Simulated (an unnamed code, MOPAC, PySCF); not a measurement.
Pair of molecules: HCl (SMILES Cl) (first 2 atoms) with H2S (SMILES S); geometry from B3LYP-D3(BJ)/def2-TZVP, rigid monomers moved along the line of their centres of mass till H2···S3 is 2.75 Å.
(charge 0, multiplicity 1):
```tsv
atom	x (Å)	y (Å)	z (Å)
Cl	-0.2347	0.3158	-0.7019
H	-0.5117	0.4862	0.5567
S	-0.9661	0.6388	3.2604
H	0.3279	0.4043	3.5346
H	-1.2806	-0.6657	3.3234
```

Monomers are frozen at their geometry in the pair; levels with a basis set take the counterpoise correction. Rows marked so take none.

Rows in 6-311+G**, 6-31G* carry no dispersion term and start afresh at each structure (6-31G* with six Cartesian d functions). MP2/6-31G* freezes PySCF's default core. The state that PM7 reach isn't checked; PM7 holds dispersion and hydrogen-bond terms.

Programs: unnamed code (Gaussian orbitals); MOPAC for PM7 (differences of heats of formation); PySCF for 6-311+G** rows, 6-31G* rows, the dispersion terms. Each number belongs to the level named beside it.

**Question.** One of these levels gives -7.1 kJ/mol for the interaction energy. Which?
A. PM7
B. B3LYP/6-311+G** (no counterpoise)
C. PBE-D3(BJ)/def2-TZVPPD
D. MP2/6-31G*

**Answer.** A, PM7. The others give -16.8 (PBE-D3(BJ)/def2-TZVPPD), -12.7 (B3LYP/6-311+G** (no counterpoise)), -10.3 (MP2/6-31G*)

The unnamed code is a first-principles code.
